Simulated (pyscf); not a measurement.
Structures and frequencies: ωB97X-D3(BJ)/def2-SVP in PySCF.

Question: PBE/def2-TZVP puts the barrier of H₂O + H₂N–Zr(OH)(Cl)–Cl → HO–Zr(OH)(Cl)–Cl + NH₃ (four-centre exchange; singlet surface; H–O, N–Zr broken, O–Zr, H–N formed) at -7.4 kcal/mol and the reaction energy at -15.8 kcal/mol, from the separated reactants. What do r²SCAN/def2-TZVP, B3LYP-D3(BJ)/def2-TZVP, ωB97M-D3(BJ)/def2-TZVP give on the same structures?

Answer: r²SCAN: ΔE‡ = -9.2 kcal/mol, ΔE = -16.5 kcal/mol; B3LYP-D3(BJ): ΔE‡ = -7.2 kcal/mol, ΔE = -16.0 kcal/mol; ωB97M-D3(BJ): ΔE‡ = -7.0 kcal/mol, ΔE = -16.3 kcal/mol. PBE's barrier lies among them. Its reaction energy matches one of them and lies within 0.7 kcal/mol of the others. On the reactant side the descent ends in an adduct with a O–Zr contact, 14.7 kcal/mol under the separated species and 5.7 kcal/mol under the saddle at ωB97X-D3(BJ)/def2-TZVP. On the product side the descent ends in an adduct with a N–Zr contact, 22.8 kcal/mol under the separated species and 29.5 kcal/mol under the saddle at ωB97X-D3(BJ)/def2-TZVP. At PBE, r²SCAN, B3LYP-D3(BJ), ωB97M-D3(BJ) the saddle lies under the separated reactants, which points to a path from their complex (located at ωB97X-D3(BJ) alone). What is counted as formed (O–Zr) is already present as a longer contact in the reactant adduct; forming that adduct is a step of its own. What is counted as broken (N–Zr) persists as a longer contact in the product adduct; parting that adduct is a step of its own. This is the saddle that the search found; another between the same sides may lie lower. Elements past Kr carry the def2 core potentials, without spin-orbit coupling.
